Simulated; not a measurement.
Input file:

```yaml
crystal:
  periodic: [false, false, false]
  atoms:
    - {symbol: Ge, position_ang: [0.000000, -0.026079, 0.635145]}
    - {symbol: Na, position_ang: [0.000000, 0.013121, -2.030567]}
    - {symbol: H, position_ang: [0.000000, 1.580188, 0.541015]}
basis:
  gaussian: {orbitals: 6-31G}
magnetization: {spin_polarized: false}
correlation: {method: bccd_t, electrons: outside_noble_gas}
accuracy: high
output: {forces: true}
```

```sh
$ dft run in.yaml --threads 1 --pin off --events-out ev --progress --plain --max-ram 2393MiB
```

The program prints:

```
737 factors; integrals over basis functions are off by at most 4.7e-9 eV
mean field evaluation 1: about -60882.3600 eV, gradient 4.5e0 eV
mean field evaluation 2: about -60882.3936 eV, gradient 4.6e0 eV
mean field evaluation 4: about -60882.5299 eV, gradient 4.7e-1 eV
mean field evaluation 8: about -60882.5320 eV, gradient 1.6e-3 eV
mean field evaluation 16: about -60882.5289 eV, gradient 5.7e-1 eV
mean field evaluation 32: about -60881.1745 eV, gradient 1.6e-8 eV
mean field evaluation 64: about -60882.3658 eV, gradient 4.1e0 eV
mean field evaluation 96: about -60881.1745 eV, gradient 3.2e-7 eV
mean field evaluation 128: about -60881.1744 eV, gradient 7.0e-2 eV
mean field evaluation 160: about -60878.7913 eV, gradient 1.3e1 eV
...
mean field -60882.53198474 eV, -2237.3917827767 hartree, gradient 8.4e-8 eV, S^2 0.000000; 7 other end points of the search recorded, 0 dependent functions left out; unrestricted orbitals would lower it
determinant -60882.53198474 eV, -2237.3917827767 hartree, with singles and doubles -60884.34958178 eV, -2237.4585782359 hartree
determinant -60881.17450098 eV, -2237.3418961688 hartree, with singles and doubles -60882.77778526 eV, -2237.4008157794 hartree
19 core orbitals not correlated: weight in the atoms' cores, before any rotation towards them, 0.999 or more for the frozen orbitals, at most 0.000 for the correlated occupied ones
reference -60882.53198474 eV, -2237.3917827767 hartree; 3, 3 occupied and 22, 22 virtual orbitals, 737 factors
second order -1.29161925 eV of doubles, -0.00000000 eV of singles
...
cycle  16  -1.82358752 eV  change   -8.5e-9 eV  update   7.8e-8
cycle  17  -1.82358749 eV  change    2.5e-8 eV  update   4.1e-8
cycle  18  -1.82358749 eV  change    4.6e-9 eV  update   1.7e-7
cycle  19  -1.82358745 eV  change    3.8e-8 eV  update   1.0e-7
cycle  20  -1.82358741 eV  change    3.9e-8 eV  update   4.7e-8
cycle  21  -1.82358738 eV  change    2.6e-8 eV  update   1.9e-8
cycle  22  -1.82358738 eV  change    3.6e-9 eV  update   5.1e-9
cycle  23  -1.82358738 eV  change   1.6e-10 eV  update   3.2e-9
cycle  24  -1.82358738 eV  change   2.3e-10 eV  update   1.9e-9
cycle  25  -1.82358738 eV  change   2.6e-10 eV  update  5.4e-10
perturbative correction -0.04080850 eV, -0.0014996847 hartree
the calculation of the forces begins
Total energy: -60884.39638061 eV, -2237.4602980615 hartree
Atom 0 at     0.000000    -0.026079     0.635145 Å, force    -0.000000    -0.553468     1.147130 eV/Å
Atom 1 at     0.000000     0.013121    -2.030567 Å, force     0.000000     0.016308    -1.115819 eV/Å
Atom 2 at     0.000000     1.580188     0.541015 Å, force     0.000000     0.537160    -0.031312 eV/Å
Dipole moment:     0.000000    -0.009291    -0.820934 e Å
```

Forces (eV/Å):
```
Ge   0.000 -0.553  1.147
Na   0.000  0.016 -1.116
H    0.000  0.537 -0.031
```

The singles that turn the determinant into the Brueckner one have T1 = 0.035.

Ran on 1 thread of INTEL XEON PLATINUM 8581C, shared host: 3 s wall, 0.13 GiB peak host memory.

Hardware used: one thread of Intel Xeon Platinum 8581C. The machine was shared with other jobs. The program was a development build.
